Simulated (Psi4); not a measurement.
The Psi4 input:
```
memory 2 GB

molecule mol {
2 3
  C    -0.000000   -0.000000   -0.483127
  N     0.000000    0.000000    0.641659
  H    -0.000000   -0.000000   -1.592853
}

set basis def2-svp
set reference uks

energy('b3lyp')
print_variables()
```

Q: What does this run give for the <S^2>, nuclear repulsion energy, number of basis functions?

A: 
```
Quantity                        Value
-------------------------  ----------
<S^2>                           2.014
nuclear repulsion energy   24.2786 Eh
number of basis functions          33
```

The <S^2> belongs to the state on which the SCF converged, which isn't shown to be the lowest. The other two values follow from the geometry and the basis set alone.
